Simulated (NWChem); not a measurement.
# BNH2F (SMILES N[B]F) at UBOP-D3(BJ)/6-311+G(d,p) (esp resp)

What is the vertical electron affinity of BNH2F at UBOP-D3(BJ)/6-311+G** (esp resp)? 

Program for the calculation: NWChem 7.3.0.

### Step 1. Starting point

BNH2F has 5 atoms, charge 0, and is taken as a doublet. As SMILES, `N[B]F`. The coordinates come from a PBE0-D4/def2-TZVP relaxation. This is one conformer, not always the lowest.

Bond lengths: N1–B2 1.384 Å, B2–F3 1.324 Å, N1–H4 1.003 Å, N1–H5 1.010 Å. Angles: N1–B2–F3 122.6°, B2–N1–H4 122.5°, B2–N1–H5 122.8°, H4–N1–H5 114.7°.

### Step 2. The energy at UBOP-D3(BJ)/6-311+G(d,p) (esp resp)

bfh2n.nw

```
start bfh2n
title "BFH2N"
memory stack 880 mb heap 220 mb global 1100 mb

geometry units angstrom noautosym nocenter noautoz
   N     -0.315200     0.284600    -0.298300
   B      0.256800    -0.904700     0.119300
   F      1.186500    -0.957100     1.060600
   H     -1.019600     0.322000    -1.012000
   H     -0.058500     1.181700     0.088900
end

basis spherical bse
   N library 6-311+G**
   B library 6-311+G**
   F library 6-311+G**
   H library 6-311+G**
end

dft
   xc bop
   mult 2
   disp vdw 4
   grid medium
   maxiter 150
   mulliken
   noprint "final vectors analysis"
end

esp
   restrain
   recalculate
end

task dft energy
task esp
```

Run with:

```bash
$ nwchem bfh2n.nw > bfh2n.out
```

What it wrote:

```text
[...]
          Wavefunction type:  spin polarized.
          No. of atoms     :     5
          No. of electrons :    23
[...]
          Charge           :     0
          Spin multiplicity:     2
[...]
          AO basis - number of functions:    78
[...]
              XC Information
              --------------
                          BOP Method XC Functional
                    Becke 1988 Exchange Functional  1.000
                  OP_Becke88 Correlation Potential  1.000
[...]
 d= 0,ls=0.0,diis     1   -180.6087324294 -2.39D+02  9.23D-03  2.20D-01     0.9
[...]
 d= 0,ls=0.0,diis    10   -180.6920123181 -9.30D-08  1.36D-06  9.68D-09     6.8
[...]
         Total DFT energy =     -180.692012318149
      One electron energy =     -364.413596871407
           Coulomb energy =      147.085146860393
    Exchange-Corr. energy =      -22.178337139400
 Nuclear repulsion energy =       58.822792852809
    Dispersion correction =       -0.008018020545
[...]
      Total Density - Mulliken Population Analysis
     ---------------------------------------------
    Atom       Charge   Shell Charges
 -----------   ------   -------------------------------------------------------
    1 N    7     7.49   1.10  0.89  0.83  0.86  1.82  0.58  1.28 -0.03  0.15  0.01
    2 B    5     4.97   1.13  0.85  0.48  0.65  0.85  0.45  0.27  0.09  0.01  0.18
    3 F    9     9.03   1.08  0.92  1.19  1.09  2.35  0.85  1.62 -0.13  0.07  0.00
    4 H    1     0.75   0.28  0.40  0.02  0.04
    5 H    1     0.76   0.28  0.41  0.04  0.04
[...]
      <S2> =      0.7520 (Exact =     0.7500)
[...]
 Dipole moment                                  0.936557    0.935919    0.935919
 Quadrupole moment Qxx                         -0.648526   -0.624215   -0.624215
                   Qyy                          0.599123    0.552525    0.552525
                   Qzz                          0.049403    0.071690    0.071690
[...]
```

Run time: 8.1 s. Hardware: 1 thread of AMD EPYC 7B13 (Zen 3), shared host; peak memory 0.11 GiB.

### Step 3. The singlet anion, same level

mymol.nw

```
start mymol
memory stack 880 mb heap 220 mb global 1100 mb
charge -1
geometry units angstrom noautosym nocenter
   zmatrix
     N
     B 1 r2
     F 2 r3 1 a3
     H 1 r4 2 a4 3 d4
     H 1 r5 4 a5 2 d5
   variables
     r2 1.384199
     r3 1.324059
     a3 122.59094
     r4 1.003467
     a4 122.45743
     d4 179.99105
     r5 1.010251
     a5 114.6999
     d5 179.99318
   end
end
basis spherical bse
   N library 6-311+G**
   B library 6-311+G**
   F library 6-311+G**
   H library 6-311+G**
end
dft
   xc bop
   mult 1
   disp vdw 4
   grid medium
   iterations 150
   mulliken
   noprint "final vectors analysis"
end
esp
   restrain
   recalculate
end
task dft
task esp
```

Run with:

```bash
$ nwchem mymol.nw > mymol.out
```

What it wrote:

```text
[...]
          Wavefunction type:  closed shell.
          No. of atoms     :     5
          No. of electrons :    24
[...]
          Charge           :    -1
          Spin multiplicity:     1
[...]
          AO basis - number of functions:    78
[...]
              XC Information
              --------------
                          BOP Method XC Functional
                    Becke 1988 Exchange Functional  1.000
                  OP_Becke88 Correlation Potential  1.000
[...]
 d= 0,ls=0.0,diis     1   -180.4787802822 -2.39D+02  2.12D-01  2.77D+00     0.8
[...]
 d= 0,ls=0.0,diis    12   -180.6940948350 -3.88D-08  8.95D-06  4.43D-08     6.1
         Total DFT energy =     -180.694094834983
      One electron energy =     -369.067228942734
           Coulomb energy =      151.868335826298
    Exchange-Corr. energy =      -22.309993898916
 Nuclear repulsion energy =       58.822810201749
    Dispersion correction =       -0.008018021379
[...]
      Total Density - Mulliken Population Analysis
     ---------------------------------------------
    Atom       Charge   Shell Charges
 -----------   ------   -------------------------------------------------------
    1 N    7     6.33   1.10  0.89  0.82  0.88  1.80  0.54  1.27 -1.07  0.08  0.01
    2 B    5     6.81   1.13  0.85  0.47  0.64  0.82  0.97  0.20  1.51  0.05  0.17
    3 F    9     9.10   1.08  0.92  1.19  1.09  2.35  0.84  1.64 -0.14  0.14  0.00
    4 H    1     0.83   0.28  0.41  0.10  0.04
    5 H    1     0.92   0.28  0.43  0.17  0.05
[...]
 Dipole moment                                  1.536273    1.523691    1.523691
 Quadrupole moment Qxx                          1.126228    1.133625    1.133625
                   Qyy                          5.510603    5.470246    5.470246
                   Qzz                         -6.636831   -6.603872   -6.603872
[...]
```

Run time: 7.2 s. Hardware: 1 thread of AMD EPYC 7B13 (Zen 3), shared host; peak memory 0.11 GiB.

### Step 4. Summary of results

Level: UBOP-D3(BJ)/6-311+G** (esp resp).

| quantity | value |
| --- | --- |
| doublet BNH2F: total energy | -180.69201 Eh |
| doublet BNH2F: dipole moment | 2.53 D |
| doublet BNH2F: dispersion energy | -21.05 kJ/mol |
| doublet BNH2F: ⟨S²⟩ | 0.752 |
| singlet anion: total energy | -180.69409 Eh |
| singlet anion: dispersion energy | -21.05 kJ/mol |
| vertical electron affinity (to the singlet anion) | 0.057 eV |

What this shows: At fixed nuclei the extra electron is bound by 0.06 eV (1.3 kcal/mol). Mulliken charges (doublet BNH2F) run from -0.49 on N1 to +0.25 on H4; in a basis this large or diffuse they mean little.
